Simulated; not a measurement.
A run for the program: R-CCSD(T)/cc-pV(D+d)Z on CH4S (SMILES CS), a point of a torsion scan. Files ending in .json are basis or fitting sets from the Basis Set Exchange.

Input:
```yaml
crystal:
  periodic: [false, false, false]
  atoms:
    - {symbol: C, position_ang: [-0.51662675, 0.02206259, 0.02181690]}
    - {symbol: S, position_ang: [1.16196229, 0.73256685, -0.13856282]}
    - {symbol: H, position_ang: [-0.61873374, -0.45389006, 0.98845284]}
    - {symbol: H, position_ang: [-1.23878119, 0.82653226, -0.08029632]}
    - {symbol: H, position_ang: [-0.65683061, -0.70466406, -0.77273758]}
    - {symbol: H, position_ang: [1.61371398, 0.36413442, 1.05579825]}
basis:
  gaussian:
    orbitals: cc-pV_D+d_Z.json
magnetization: {spin_polarized: false}
correlation: {method: ccsd_t, electrons: outside_noble_gas}
scf: {lower_state_search: off}
```

The head of its log:

```
WARN dft: RAYON_NUM_THREADS=2 ignored (pool sized by the plan → 2); use --threads N
Functional definition: HF
these checks for a lower state are left out or cut short: stability, starts, cluster_reference, orbital_swaps, neighbouring_geometries, increment
integrals: 0.02 GiB planned
534 factors; integrals over basis functions are off by at most 1.1e-3 eV
mean field: 0.08 GiB planned
mean field evaluation 1: about -11910.2928 eV, gradient 1.6e1 eV
mean field evaluation 2: about -11910.2938 eV, gradient 1.6e1 eV
mean field evaluation 4: about -11911.1513 eV, gradient 1.8e0 eV
mean field evaluation 8: about -11911.1628 eV, gradient 3.8e-5 eV
mean field -11911.16283534 eV, -437.7271605224 hartree, gradient 1.4e-6 eV, S^2 0.000000; 0 other end points of the search recorded, 0 dependent functions left out
6 core orbitals not correlated
reference -11911.16283534 eV, -437.7271605224 hartree; 7, 7 occupied and 44, 44 virtual orbitals, 534 factors
```

Give the final energy of this run.

-438.0589 hartree (reference determinant -437.7272, T1 diagnostic 0.008).
